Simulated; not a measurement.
Here is an input file for C4H8F2, SMILES C[C@@H](F)[C@@H](C)F. Write the same calculation for the Python package.

```yaml
crystal:
  periodic: [false, false, false]
  atoms:
    - { symbol: C, position_ang: [1.9061, -0.062, 0.3504] }
    - { symbol: C, position_ang: [0.4604, 0.3811, 0.4808] }
    - { symbol: F, position_ang: [0.3833, 1.6852, 0.091] }
    - { symbol: C, position_ang: [-0.4825, -0.4671, -0.3707] }
    - { symbol: C, position_ang: [-1.9101, 0.0465, -0.3305] }
    - { symbol: F, position_ang: [-0.0667, -0.453, -1.669] }
    - { symbol: H, position_ang: [2.2551, 0.0432, -0.682] }
    - { symbol: H, position_ang: [2.55, 0.5701, 0.9703] }
    - { symbol: H, position_ang: [2.0339, -1.1029, 0.6618] }
    - { symbol: H, position_ang: [0.1547, 0.3412, 1.5318] }
    - { symbol: H, position_ang: [-0.4549, -1.5095, -0.0357] }
    - { symbol: H, position_ang: [-2.305, 0.0476, 0.6897] }
    - { symbol: H, position_ang: [-1.971, 1.0625, -0.7339] }
    - { symbol: H, position_ang: [-2.5533, -0.5829, -0.9539] }
basis:
  gaussian: { orbitals: def2-SVP }
hamiltonian:
  xc: pbe
  dispersion: d3bj
output:
  forces: true
```

The program run on that file:
```console
$ dft run input.yaml --threads 1 --pin off --max-ram 4096MiB --backend cpu --events-out ev --progress --plain --runs-dir out
Engine: dft, x86_64-unknown-linux-gnu
Functional definition: PBE
  parameter kappa = 0.804
  parameter beta = 0.06672455060314922
  exchange = pbe_x(kappa = kappa, mu = beta*pi^2/3)
  correlation = pbe_c(beta = beta)
1392 factors; their error is unknown
mean field evaluation 1: about -9683.6701 eV, gradient 6.5e1 eV
mean field evaluation 2: about -9674.9752 eV, gradient 8.4e1 eV
mean field evaluation 4: about -9693.9473 eV, gradient 5.2e0 eV
mean field evaluation 8: about -9693.9840 eV, gradient 6.9e-2 eV
mean field evaluation 16: about -9693.9057 eV, gradient 1.3e-4 eV
mean field -9693.90570043 eV, -356.2444637256 hartree, gradient 3.5e-5 eV, S^2 0.000000; 0 other end points of the search recorded, 0 dependent functions left out
the calculation of the forces begins
reference -9693.90573215 eV, -356.2444648912 hartree; 25, 25 occupied and 99, 99 virtual orbitals, 1392 factors
Total energy: -9694.16436451 eV, -356.2539694552 hartree
Atom 0 at     1.906100    -0.062000     0.350400 Å, force    -0.060351     0.153133     0.104607 eV/Å
Atom 1 at     0.460400     0.381100     0.480800 Å, force     0.747000    -0.948706    -0.309258 eV/Å
Atom 2 at     0.383300     1.685200     0.091000 Å, force    -0.265911     1.206760    -0.392355 eV/Å
Atom 3 at    -0.482500    -0.467100    -0.370700 Å, force    -0.815229     0.683411     0.649290 eV/Å
Atom 4 at    -1.910100     0.046500    -0.330500 Å, force     0.061536    -0.151402    -0.108911 eV/Å
Atom 5 at    -0.066700    -0.453000    -1.669000 Å, force     0.576801     0.005938    -1.159423 eV/Å
Atom 6 at     2.255100     0.043200    -0.682000 Å, force    -0.036609    -0.029793    -0.453318 eV/Å
Atom 7 at     2.550000     0.570100     0.970300 Å, force     0.223648     0.218683     0.315272 eV/Å
Atom 8 at     2.033900    -1.102900     0.661800 Å, force     0.056752    -0.447243     0.137020 eV/Å
Atom 9 at     0.154700     0.341200     1.531800 Å, force    -0.319255    -0.242856     0.597186 eV/Å
Atom 10 at    -0.454900    -1.509500    -0.035700 Å, force     0.112465    -0.563308     0.434361 eV/Å
Atom 11 at    -2.305000     0.047600     0.689700 Å, force    -0.172454    -0.002341     0.438804 eV/Å
Atom 12 at    -1.971000     1.062500    -0.733900 Å, force     0.139287     0.430115    -0.059265 eV/Å
Atom 13 at    -2.553300    -0.582900    -0.953900 Å, force    -0.247680    -0.312392    -0.194010 eV/Å
Dipole moment:    -0.067971    -0.264514     0.338765 e Å
```

At the Python prompt:
```pycon
>>> import warnings
>>> import dft as az
>>> import numpy as np
>>> import pandas as pd
>>> GEOMETRY = '''
... C     1.90610   -0.06200    0.35040
... C     0.46040    0.38110    0.48080
... F     0.38330    1.68520    0.09100
... C    -0.48250   -0.46710   -0.37070
... C    -1.91010    0.04650   -0.33050
... F    -0.06670   -0.45300   -1.66900
... H     2.25510    0.04320   -0.68200
... H     2.55000    0.57010    0.97030
... H     2.03390   -1.10290    0.66180
... H     0.15470    0.34120    1.53180
... H    -0.45490   -1.50950   -0.03570
... H    -2.30500    0.04760    0.68970
... H    -1.97100    1.06250   -0.73390
... H    -2.55330   -0.58290   -0.95390
... '''
>>> warnings.simplefilter('ignore', az.DeckWarning)
>>> geometry = az.Crystal.molecule()
>>> for line in GEOMETRY.strip().splitlines():
...     symbol, *xyz = line.split()
...     geometry = geometry.atom(symbol, [float(v) for v in xyz])
...
>>> calculation = (
...     geometry.calculation()
...     .basis(gaussian='def2-SVP')
...     .functional('PBE', dispersion='d3bj')
...     .forces()
... )
>>> trace = []
>>> out = calculation.session().plan().execute(on_event=trace.append)

>>> report = out.report
>>> sorted(key for key in report if key.endswith('_ev'))
['free_energy_ev', 'reference_energy_ev']
>>> for event in trace:
...     if event['event'] == 'mean_field_evaluation' and event['data']['evaluation'] <= 25:
...         print('pass {evaluation:3d}  E = {energy_ev:.6f} eV  gradient {gradient_ev:.1e}'.format(**event['data']))
...
pass   1  E = -9683.670142 eV  gradient 6.5e+01
pass   2  E = -9674.975178 eV  gradient 8.4e+01
pass   3  E = -9693.858373 eV  gradient 8.3e+00
pass   4  E = -9693.947328 eV  gradient 5.2e+00
pass   5  E = -9693.986962 eV  gradient 1.1e+00
pass   6  E = -9693.989185 eV  gradient 1.6e-01
pass   7  E = -9693.983889 eV  gradient 1.7e-01
pass   8  E = -9693.983952 eV  gradient 6.9e-02
pass   9  E = -9693.905490 eV  gradient 3.1e-01
pass  10  E = -9693.905695 eV  gradient 5.5e-02
pass  11  E = -9693.905701 eV  gradient 1.7e-02
pass  12  E = -9693.905702 eV  gradient 3.1e-03
pass  13  E = -9693.905702 eV  gradient 3.9e-04
pass  14  E = -9693.905700 eV  gradient 2.3e-03
pass  15  E = -9693.905700 eV  gradient 1.8e-04
pass  16  E = -9693.905700 eV  gradient 1.3e-04
pass  17  E = -9693.905700 eV  gradient 3.5e-05
pass  18  E = -9693.905700 eV  gradient 3.5e-05
>>> print('reference energy %16.6f eV' % report['reference_energy_ev'])
reference energy     -9693.905732 eV
>>> print('total energy     %16.6f eV' % report['free_energy_ev'])
total energy         -9694.164365 eV
>>> print('occupied orbitals outside the frozen core (up, down):', report['n_occupied'], ' frozen:', report['n_frozen'], ' virtual:', report['n_virtual'])
occupied orbitals outside the frozen core (up, down): [25, 25]  frozen: 0  virtual: [99, 99]
>>> field = report['mean_field']
>>> print('<S^2> =', round(abs(field['state']['spin_squared']), 4), ' all-electron relativity setting:', field['relativity'])
<S^2> = 0.0  all-electron relativity setting: none
>>> print('passes:', field['passes'])
passes: {'evaluations': 16, 'products': 11}
>>> if 'symmetry' in field:
...     print('occupied orbitals by irrep:', field['symmetry']['occupied'])
...
occupied orbitals by irrep: [{'A': 25}, {'A': 25}]
>>> symbols = [site.symbol for site in geometry.cartesian_sites]
>>> print('forces (eV/A)')
forces (eV/A)
>>> for symbol, f in zip(symbols, report['forces_ev_ang']):
...     print(f'  {symbol:2s} {f[0]:9.4f} {f[1]:9.4f} {f[2]:9.4f}')
...
  C    -0.0604    0.1531    0.1046
  C     0.7470   -0.9487   -0.3093
  F    -0.2659    1.2068   -0.3924
  C    -0.8152    0.6834    0.6493
  C     0.0615   -0.1514   -0.1089
  F     0.5768    0.0059   -1.1594
  H    -0.0366   -0.0298   -0.4533
  H     0.2236    0.2187    0.3153
  H     0.0568   -0.4472    0.1370
  H    -0.3193   -0.2429    0.5972
  H     0.1125   -0.5633    0.4344
  H    -0.1725   -0.0023    0.4388
  H     0.1393    0.4301   -0.0593
  H    -0.2477   -0.3124   -0.1940
>>> charges = report['charge_distribution']
>>> table = pd.DataFrame({'atom': symbols, 'mulliken': charges['mulliken_charges_e'], 'lowdin': charges['lowdin_charges_e']})
>>> table.round(3)
   atom  mulliken  lowdin
0     C    -0.003   0.001
1     C     0.130  -0.101
2     F    -0.219   0.088
3     C     0.130  -0.101
4     C    -0.003   0.001
5     F    -0.219   0.088
6     H     0.039   0.006
7     H     0.032   0.006
8     H     0.020   0.011
9     H     0.001  -0.011
10    H     0.001  -0.011
11    H     0.020   0.011
12    H     0.039   0.006
13    H     0.032   0.006
>>> print('dipole (e A):', np.round(charges['dipole_moment_e_ang'], 4) + 0.0)
dipole (e A): [-0.068  -0.2645  0.3388]
```

Caveats:
- The settings weren't tested for convergence.
- The geometry is a force-field or estimated start, not a minimum of this method, and the basis set is short of its limit.
- The Löwdin charges here are taken after orthogonalising the functions within each atom; they differ from plain Löwdin charges, and their signs can be unphysical.
- Total less reference energy is the dispersion correction.
- Early passes use coarser integrals and grids, so their energies can't be compared with the last.
- Run time: 3.7 s on 1 thread of Intel(R) Xeon(R) Platinum 8488C (Sapphire Rapids), with other jobs on the host, peak memory 0.27 GiB.

(Lines on the test bed's own set-up are left out of the output.)
